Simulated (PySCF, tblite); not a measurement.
# C2H6S: protonation, NMR shifts, part 2 of 2

tblite 0.8.0 and PySCF 2.14.0. Atoms count from 0.

## 14. Protonation: wB97X-D3(BJ)/def2-TZVP

This step combines the energies above: geometries from PBE0-D3(BJ)/def2-SVP, zero-point and thermal terms from PBE0-D3(BJ)/def2-SVP.

The job: settings as JSON, then the geometry in Å.

```
{"job": {"kind": "pa", "geom": {"xc": "PBE0", "basis": "def2-SVP", "d3": "d3bj", "grid": 1}, "hess": 1, "level": {"xc": "wB97X", "basis": "def2-TZVP", "d3": "d3bj", "solvents": ["N,N-dimethylformamide"]}}, "charge": 0, "multiplicity": 1}
C     -0.811022     0.518531     0.106755
C      0.123180    -0.656319    -0.105887
S      1.738079    -0.488246     0.718520
H     -1.787522     0.331432    -0.368864
H     -0.397305     1.440385    -0.331302
H     -0.975418     0.702397     1.178692
H     -0.299975    -1.576727     0.326197
H      0.282140    -0.857554    -1.176552
H      2.153724     0.594414     0.025375
```

Output (the driver's rows laid out field by field):

```text
protonation site by site, wB97X-D3(BJ)/def2-TZVP // PBE0-D3(BJ)/def2-SVP

row 1
  formula                 C2H7S
  charge                  1
  multiplicity            1
  smiles                  CC[SH2+]
  kept                    yes
  pieces                  1
  point_group             Cs
  atom                    2
  element                 S
  electronic              826.72
  enthalpy                805.54
  free_energy             774.22
  solution                N,N-dimethylformamide 1029.92
  share_gas               1.0
  share_solution          N,N-dimethylformamide 1.0
```

It took 4 min on 1 thread of Arm Neoverse N1, shared host; peak memory 0.61 GiB.

Energy given off on adding a proton (kJ/mol, gas phase, 298 K for the thermal columns):

```csv
site,product,electronic,enthalpy,free energy
S2,CC[SH2+],826.7,805.5,774.2
```

Free energies in a continuum (kJ/mol, same sign; the bare proton is left unsolvated, so these are no solution acidities or basicities): N,N-dimethylformamide: S2 1029.9.

## 15. NMR shifts: GIAO PBE0/pcSseg-1

The job: settings as JSON, then the geometry in Å.

```
{"job": {"kind": "nmr", "xc": "PBE0", "basis": "pcSseg-1", "pop": false}, "charge": 0, "multiplicity": 1}
C     -0.811022     0.518531     0.106755
C      0.123180    -0.656319    -0.105887
S      1.738079    -0.488246     0.718520
H     -1.787522     0.331432    -0.368864
H     -0.397305     1.440385    -0.331302
H     -0.975418     0.702397     1.178692
H     -0.299975    -1.576727     0.326197
H      0.282140    -0.857554    -1.176552
H      2.153724     0.594414     0.025375
```

Level: GIAO PBE0/pcSseg-1 NMR shielding, non-relativistic, gas phase.

The log of the run:

```text
coarse grid: 7520 points
cycle   1  E = -477.7044600884  dE =  4.426e-02  |g| = 2.548e-01  |ddm| = 2.457e+00
cycle   2  E = -477.7070284968  dE = -2.568e-03  |g| = 2.545e-01  |ddm| = 5.250e-01
cycle   3  E = -477.7240826819  dE = -1.705e-02  |g| = 2.673e-02  |ddm| = 2.373e-01
cycle   4  E = -477.7242219374  dE = -1.393e-04  |g| = 1.526e-02  |ddm| = 4.794e-02
cycle   5  E = -477.7242798255  dE = -5.789e-05  |g| = 2.695e-03  |ddm| = 1.749e-02
cycle   6  E = -477.7242812681  dE = -1.443e-06  |g| = 9.388e-04  |ddm| = 2.539e-03
final grid: 66400 points
cycle   7  E = -477.7445041373  dE = -1.266e-05  |g| = 6.601e-03  |ddm| = 1.773e-02
cycle   8  E = -477.7444977211  dE =  6.416e-06  |g| = 8.239e-03  |ddm| = 1.235e-02
cycle   9  E = -477.7445148163  dE = -1.710e-05  |g| = 5.190e-04  |ddm| = 7.313e-03
cycle  10  E = -477.7445148841  dE = -6.781e-08  |g| = 1.105e-04  |ddm| = 5.719e-04
cycle  11  E = -477.7445148869  dE = -2.852e-09  |g| = 2.427e-05  |ddm| = 9.326e-05
cycle  12  E = -477.7445148871  dE = -1.321e-10  |g| = 6.216e-06  |ddm| = 2.577e-05
converged SCF energy = -477.7445148871

GIAO shielding tensors (ppm)
atom      isotropic    diamagn.    paramagn.     s11        s22        s33       span
  0 C      161.517     247.811     -86.294    144.043    155.420    185.087     41.044
  1 C      159.020     248.088     -89.067    142.485    162.502    172.075     29.590
  2 S      563.421    1054.971    -491.550    412.699    495.831    781.733    369.033
  3 H       29.849      29.258       0.591     25.144     26.906     37.495     12.351
  4 H       30.348      30.212       0.136     26.589     28.842     35.613      9.024
  5 H       29.934      29.433       0.501     26.407     28.161     35.234      8.827
  6 H       29.349      29.702      -0.354     23.711     28.147     36.188     12.478
  7 H       28.661      30.027      -1.367     22.265     28.161     35.556     13.290
  8 H       29.861      29.498       0.363     23.115     28.099     38.368     15.253
```

Run time: 5.7 s. Hardware: 1 thread of Arm Neoverse N1, shared host; peak memory 0.43 GiB.

Shifts follow as δ = σ(reference) − σ, with reference shieldings (ppm) from runs at the same level and on the same kind of geometry: ¹H TMS 31.27, ¹³C TMS 184.4, ³³S CS2 496. The references are single molecules in the gas phase. Atoms listed in one row are averaged.

```csv
atoms,environment,σ (ppm),δ (ppm),δ scaled to CDCl3
C1,sp3 CH2 bonded to S,159.0,25.4,20.6
C0,methyl carbon,161.5,22.9,21.7
"H6, H7",hydrogen on an sp3 CH2 bonded to S,29.00,2.26,2.36
H8,hydrogen on a thiol sulfur,29.86,1.41,–
"H3, H4, H5",hydrogen on a methyl carbon,30.04,1.22,1.38
S2,thiol sulfur,563,-68,–
```

The scaled column applies a straight-line fit of computed shieldings to shifts measured in CDCl3, with any fitted terms for Cl, Br or S neighbours (root-mean-square error 0.21 ppm for H, 2.0 ppm for C).

## 16. NMR shifts (C2H7S+): GIAO PBE0/pcSseg-1

The job: settings as JSON, then the geometry in Å.

```
{"job": {"kind": "nmr", "xc": "PBE0", "basis": "pcSseg-1", "pop": false}, "charge": 1, "multiplicity": 1}
C     -0.752106     0.576348     0.103744
C      0.108674    -0.646141    -0.090587
S      1.811690    -0.518178     0.592525
H     -1.736458     0.369509    -0.343780
H     -0.340873     1.462241    -0.402323
H     -0.916827     0.806798     1.166684
H     -0.280714    -1.550810     0.403417
H      0.292058    -0.900754    -1.146858
H      2.175442     0.694917     0.094213
H      1.533128    -0.032041     1.832797
```

Method: GIAO PBE0/pcSseg-1 NMR shielding, non-relativistic, gas phase.

The log of the run:

```text
coarse grid: 8136 points
cycle   1  E = -478.0036574388  dE =  3.899e-01  |g| = 2.992e-01  |ddm| = 2.539e+00
cycle   2  E = -478.0099076909  dE = -6.250e-03  |g| = 2.836e-01  |ddm| = 6.576e-01
cycle   3  E = -478.0307772816  dE = -2.087e-02  |g| = 3.877e-02  |ddm| = 2.943e-01
cycle   4  E = -478.0311172262  dE = -3.399e-04  |g| = 1.392e-02  |ddm| = 3.842e-02
cycle   5  E = -478.0311631132  dE = -4.589e-05  |g| = 3.478e-03  |ddm| = 1.230e-02
cycle   6  E = -478.0311661810  dE = -3.068e-06  |g| = 9.071e-04  |ddm| = 3.545e-03
final grid: 71768 points
cycle   7  E = -478.0513330767  dE = -1.490e-05  |g| = 6.281e-03  |ddm| = 1.733e-02
cycle   8  E = -478.0513281994  dE =  4.877e-06  |g| = 7.617e-03  |ddm| = 1.054e-02
cycle   9  E = -478.0513427483  dE = -1.455e-05  |g| = 3.976e-04  |ddm| = 6.083e-03
cycle  10  E = -478.0513427882  dE = -3.986e-08  |g| = 1.120e-04  |ddm| = 4.410e-04
cycle  11  E = -478.0513427912  dE = -3.023e-09  |g| = 2.098e-05  |ddm| = 8.998e-05
cycle  12  E = -478.0513427913  dE = -9.925e-11  |g| = 4.750e-06  |ddm| = 1.813e-05
converged SCF energy = -478.0513427913

GIAO shielding tensors (ppm)
atom      isotropic    diamagn.    paramagn.     s11        s22        s33       span
  0 C      164.210     249.280     -85.070    149.165    158.139    185.326     36.161
  1 C      147.501     254.151    -106.650    118.930    150.543    173.029     54.099
  2 S      492.870    1054.246    -561.376    388.154    476.115    614.340    226.186
  3 H       28.685      28.184       0.501     23.858     25.294     36.904     13.046
  4 H       29.441      29.894      -0.453     25.346     27.574     35.402     10.055
  5 H       29.448      29.720      -0.272     25.349     27.590     35.404     10.056
  6 H       27.735      29.416      -1.681     22.269     26.567     34.369     12.100
  7 H       27.734      29.693      -1.959     22.274     26.563     34.367     12.092
  8 H       25.916      26.888      -0.972     21.000     22.406     34.342     13.342
  9 H       25.919      26.744      -0.825     21.004     22.408     34.346     13.341
```

Wall time 6.5 s (1 thread of Arm Neoverse N1, shared host); peak memory 0.46 GiB.

The references, computed at this level on geometries of the same kind, shield at (ppm): ¹H TMS 31.27, ¹³C TMS 184.4, ³³S CS2 496. Their shielding less the atom's gives the shift. The references are single molecules in the gas phase. Atoms listed in one row are averaged.

```csv
atoms,environment,σ (ppm),δ (ppm)
C1,sp3 CH2 bonded to S,147.5,36.9
C0,methyl carbon,164.2,20.2
"H8, H9",hydrogen on a sulfur bonded to C,25.92,5.35
"H6, H7",hydrogen on an sp3 CH2 bonded to S,27.73,3.53
"H3, H4, H5",hydrogen on a methyl carbon,29.19,2.08
S2,"sulfur bonded to C, 2 H",493,3
```

## 17. Spectra of the species

The job: settings as JSON, then the geometry in Å.

```
{"job": {"kind": "pa", "geom": {"xc": "PBE0", "basis": "def2-SVP", "d3": "d3bj", "grid": 1}, "hess": 1, "level": {"xc": "wB97X", "basis": "def2-TZVP", "d3": "d3bj", "solvents": ["N,N-dimethylformamide"]}, "spectra": true}, "charge": 0, "multiplicity": 1}
C     -0.811022     0.518531     0.106755
C      0.123180    -0.656319    -0.105887
S      1.738079    -0.488246     0.718520
H     -1.787522     0.331432    -0.368864
H     -0.397305     1.440385    -0.331302
H     -0.975418     0.702397     1.178692
H     -0.299975    -1.576727     0.326197
H      0.282140    -0.857554    -1.176552
H      2.153724     0.594414     0.025375
```

The log of the run:

```text
nmr CCS +0: GIAO PBE0/pcSseg-1 NMR shielding, non-relativistic, gas phase
nmr CC[SH2+] +1: GIAO PBE0/pcSseg-1 NMR shielding, non-relativistic, gas phase
```

It took 12 s on 1 thread of Arm Neoverse N1, shared host; peak memory 0.46 GiB.

This step only lists the spectra that were run on the species above.

## 18. Summary of results

The summary covers parts 1 to 2.

| quantity | value |
| --- | --- |
| strongest single infrared mode (GFN2-xTB) | 2434 cm⁻¹, 137 km/mol |
| zero-point energy (GFN2-xTB) | 45.8 kcal/mol |
| point group | C1 |
| rotational constants (main isotopes) | 28.98, 5.27, 4.84 GHz |
| proton affinity (−ΔH), S2 (wB97X-D3(BJ)/def2-TZVP) | 805.5 kJ/mol |
| ¹³C shifts against TMS (PBE0/pcSseg-1) | 25.4, 22.9 ppm |
| ¹H shifts against TMS (PBE0/pcSseg-1, means over atoms taken as alike) | 2.26, 1.41, 1.22 ppm |
| ³³S shifts against CS2 (PBE0/pcSseg-1) | -68 ppm |

In words: No mode is imaginary among the 21: a minimum at this level. The strongest single mode, at 2434 cm⁻¹, moves mainly H8. Unscaled tight-binding wavenumbers are off by several per cent, some by more. Its intensities can rank the bands wrongly. The optimisation took 3 steps and gained 0.028 eV; among the close pairs (by a distance rule), S2–H8 changed most, from 1.332 to 1.351 Å (PBE0/def2-SVP). The proton affinity (−ΔH) at S2 is 805.5 kJ/mol at wB97X-D3(BJ)/def2-TZVP; zero-point and thermal terms move it by -21.2 kJ/mol from the electronic value. At PBE0/pcSseg-1: The largest span, 369 ppm, is at S2, where the paramagnetic term is -492 ppm.
